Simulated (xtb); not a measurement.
# GFN0-xTB run of C3H7NS− (SMILES CC[C](N)[S-])

Aim: the energy change on altering one bond length of C3H7NS− at GFN0-xTB, from 2 runs. 

The results are computed with xtb 6.7.1.

3 further runs of the same task are left out: 3 set aside as unsound or not needed.

### Step 1. Starting point

C3H7NS−: 12 atoms, total charge -1, spin state doublet. As SMILES, `CC[C](N)[S-]`. The coordinates come from a GFN2-xTB relaxation. This is one conformer, not always the lowest.

Bond lengths: C1–C2 1.533 Å, C2–C3 1.498 Å, C3–N4 1.438 Å, C3–S5 1.718 Å, C1–H6 1.088 Å, C1–H7 1.093 Å, C1–H8 1.088 Å, C2–H9 1.093 Å, C2–H10 1.111 Å, N4–H11 1.030 Å, N4–H12 1.017 Å. Some angles: C1–C2–C3 112.0°, C2–C3–N4 113.4°, C2–C3–S5 119.3°, N4–C3–S5 119.7°, C1–C2–H9 109.6°, C1–C2–H10 107.6°, C3–C2–H9 108.6°, C3–C2–H10 111.5°, C2–C1–H6 109.6°, C2–C1–H7 111.3°.

### Step 2. Energy and gradient at GFN0-xTB

Input file start.xyz:

```xyz
12

C     -0.84815     0.78303     1.04036
C      0.20255     0.77787    -0.07540
C      0.09019    -0.43679    -0.94557
N      0.41435    -1.66038    -0.26419
S      0.39082    -0.29423    -2.63059
H     -0.74395    -0.11557     1.64518
H     -0.73773     1.65940     1.68493
H     -1.84782     0.78941     0.61031
H      0.08060     1.66706    -0.69916
H      1.20217     0.84254     0.40483
H      1.33793    -1.61188     0.18903
H      0.45904    -2.40045    -0.95973
```

On the command line:

```console
$ xtb --gfn 0 --grad -c -1 -u 1 -- start.xyz > run.log 2> xtb.err
```

What it wrote:

```text
* xtb version 6.7.1
[...]
          :  # basis functions                  40          :
[...]
          :  # electrons                        31          :
[...]
 Zeroth order Hamiltonian       ...        0 min,  0.000 sec ( 11.934%)
[...]
         ::                     SUMMARY                     ::
         :::::::::::::::::::::::::::::::::::::::::::::::::::::
         :: total energy             -17.845028152539 Eh    ::
         :: gradient norm              0.029553459011 Eh/a0 ::
         :: HOMO-LUMO gap              3.899295030838 eV    ::
         ::.................................................::
         :: H0 energy                -16.803441664982 Eh    ::
         :: repulsion energy           0.182393314048 Eh    ::
         :: electrostat energy        -1.207299913608 Eh    ::
         :: -> Gsolv                   0.000000000000 Eh    ::
         ::    -> Gsasa                0.000000000000 Eh    ::
         ::    -> Gshift               0.000000000000 Eh    ::
         :: dispersion energy         -0.003811596420 Eh    ::
         :: short-range corr.         -0.012868291578 Eh    ::
         :: add. restraining           0.000000000000 Eh    ::
         :: total charge              -1.000000000000 e     ::
         :::::::::::::::::::::::::::::::::::::::::::::::::::::
[...]
        16        1.0000           -0.3243310              -8.8255 (HOMO)
        17                         -0.1810346              -4.9262 (LUMO)
[...]
     #   Z          covCN         q      C6AA      α(0)
     1   6 C        3.751    -0.340    31.015     8.037
     2   6 C        3.829    -0.071    24.449     7.122
     3   6 C        2.863     0.315    22.862     7.813
     4   7 N        2.652    -1.174    60.428    11.638
     5  16 S        1.027    -0.413   157.002    21.196
     6   1 H        0.925     0.084     1.943     2.180
     7   1 H        0.924     0.000     3.058     2.735
     8   1 H        0.925     0.033     2.545     2.495
     9   1 H        0.924    -0.021     3.446     2.903
    10   1 H        0.921    -0.007     3.188     2.792
    11   1 H        0.859     0.291     0.742     1.349
    12   1 H        0.860     0.304     0.702     1.312
[...]
     #   Z sym  total        # sym  WBO       # sym  WBO       # sym  WBO
 ---------------------------------------------------------------------------
     1   6 C    3.981 --     2 C    1.006     7 H    0.984     8 H    0.982
                             6 H    0.982
     2   6 C    3.990 --     3 C    1.021     1 C    1.006     9 H    0.974
                            10 H    0.957
     3   6 C    3.502 --     5 S    1.395     4 N    1.044     2 C    1.021
     4   7 N    3.068 --     3 C    1.044    12 H    0.971    11 H    0.956
     5  16 S    1.559 --     3 C    1.395
     6   1 H    0.985 --     1 C    0.982
     7   1 H    0.981 --     1 C    0.984
     8   1 H    0.986 --     1 C    0.982
     9   1 H    0.991 --     2 C    0.974
    10   1 H    0.980 --     2 C    0.957
    11   1 H    0.976 --     4 N    0.956
[...]
          | TOTAL ENERGY              -17.845028152539 Eh   |
          | GRADIENT NORM               0.029553459011 Eh/α |
          | HOMO-LUMO GAP               3.899295030838 eV   |
           -------------------------------------------------
[...]
```

Standard error:

```text
normal termination of xtb
```

Run time: 0.038 s. Hardware: 1 thread of Intel Xeon 6975P-C (Granite Rapids), shared host.

### Step 3. The distorted shape

Input file input.xyz:

```xyz
12
start
C     -0.93150700     1.50188300     0.55652200
C      0.11919300     1.49672300    -0.55923800
C      0.00683300     0.28206300    -1.42940800
N      0.33099300    -0.94152700    -0.74802800
S      0.30746300     0.42462300    -3.11442800
H     -0.74395000    -0.11557000     1.64518000
H     -0.82108700     2.37825300     1.20109200
H     -1.93117700     1.50826300     0.12647200
H     -0.00275700     2.38591300    -1.18299800
H      1.11881300     1.56139300    -0.07900800
H      1.25457300    -0.89302700    -0.29480800
H      0.37568300    -1.68159700    -1.44356800
```

On the command line:

```console
$ xtb input.xyz --grad --gfn0 -c -1 --uhf 1 --parallel 1 > out.txt 2> xtb.err
```

What it wrote (excerpt; [...] marks lines left out):

```text
* xtb version 6.7.1
[...]
[WARNING] Please study the warnings concerning your input carefully
-1- prog_main_parseArguments: The use of '--gfn0' is discouraged, please use '--gfn 0' next time
########################################################################
[...]
          :  # basis functions                  40          :
[...]
          :  # electrons                        31          :
[...]
 Zeroth order Hamiltonian       ...        0 min,  0.000 sec ( 12.181%)
[...]
         ::                     SUMMARY                     ::
         :::::::::::::::::::::::::::::::::::::::::::::::::::::
         :: total energy             -17.753578264389 Eh    ::
         :: gradient norm              0.085525450506 Eh/a0 ::
         :: HOMO-LUMO gap              0.322992378986 eV    ::
         ::.................................................::
         :: H0 energy                -16.687934883211 Eh    ::
         :: repulsion energy           0.163167021614 Eh    ::
         :: electrostat energy        -1.211736010924 Eh    ::
         :: -> Gsolv                   0.000000000000 Eh    ::
         ::    -> Gsasa                0.000000000000 Eh    ::
         ::    -> Gshift               0.000000000000 Eh    ::
         :: dispersion energy         -0.004206100290 Eh    ::
         :: short-range corr.         -0.012868291578 Eh    ::
         :: add. restraining           0.000000000000 Eh    ::
         :: total charge              -1.000000000000 e     ::
         :::::::::::::::::::::::::::::::::::::::::::::::::::::
[...]
        16        0.9981           -0.3357183              -9.1354 (HOMO)
        17        0.0019           -0.3238485              -8.8124 (LUMO)
[...]
          | TOTAL ENERGY              -17.753578264389 Eh   |
          | GRADIENT NORM               0.085525450506 Eh/α |
          | HOMO-LUMO GAP               0.322992378986 eV   |
           -------------------------------------------------
[...]
```

Standard error:

```text
normal termination of xtb
```

Wall time 0.03 s (1 thread of Intel Xeon 6975P-C (Granite Rapids), shared host).

### Step 4. Results

Level: GFN0-xTB.

| quantity | value |
| --- | --- |
| first shape: total energy | -17.84503 Eh |
| first shape: HOMO energy (partly filled) | -8.83 eV |
| first shape: LUMO energy | -4.93 eV |
| first shape: dispersion energy | -10.01 kJ/mol |
| first shape: largest force on an atom | 1.026 eV/Å |
| first shape: mean polarisability (D4 model) | 71.6 bohr³ |
| distorted shape: total energy | -17.75358 Eh |
| distorted shape: HOMO energy (partly filled) | -9.14 eV |
| distorted shape: LUMO energy | -8.81 eV |
| distorted shape: dispersion energy | -11.04 kJ/mol |
| distorted shape: largest force on an atom | 3.135 eV/Å |
| distorted shape: mean polarisability (D4 model) | 76.6 bohr³ |
| energy change with the C1–H6 bond stretched from 1.088 to 1.959 Å | 2.488 eV |

What this shows: With the C1–H6 bond stretched from 1.088 to 1.959 Å the energy rises by 2.49 eV (240 kJ/mol). The first shape isn't relaxed at this level, so the change isn't measured from a minimum. The largest force (first shape) is 1.03 eV/Å: the shape isn't a stationary point for this species at this level.
